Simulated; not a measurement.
Calculated with an electronic-structure code (gas phase, PBE0-D4/def2-TZVP geometries, no zero-point term in ΔE). CBS: MP2 limit from def2 TZ/QZ plus the TZ coupled-cluster correction, frozen cores. This one scheme is used for every species. DFT in def2-TZVPP. One conformer a species, not always the lowest.

Consider the formal exchange of groups at a C–C bond: `CCC(N)=O` + `CCl` → `NC(=O)CCl` + ethane.

```
    species  BHLYP energy (Eh)
 `CCC(N)=O`         -248.48770
      `CCl`         -500.11136
`NC(=O)CCl`         -668.79622
       `CC`          -79.80252
```

Task: Work out ΔE.

Result: ΔE = (-668.79622) + (-79.80252) − (-248.48770) − (-500.11136) = 0.00032 Eh = +0.8 kJ/mol. CCSD(T)/CBS gives +0.3 kJ/mol.

Largest T1 diagnostic among the species: 0.014.

In def2-TZVPP, CCSD(T) changes the Hartree–Fock value by −5.6 kJ/mol (the triples alone add −1.7 kJ/mol) and MP2 changes it by −7.2 kJ/mol. From BLYP to BHLYP (50 % exact exchange), in def2-TZVPP and without D4, ΔE moves by +5.9 kJ/mol.

Wall times of runs on species here (5 to 12 atoms): PBE0-D4/def2-TZVPP single point (4 runs), 0.65 to 4.4 s each; CCSD(T)/def2-TZVPP single point (4 runs), 3 s to 3.4 min each. They ran on 2 to 4 threads of Arm Neoverse V1 (where recorded). Some hosts were shared, so the times are rough. The program was a development build.
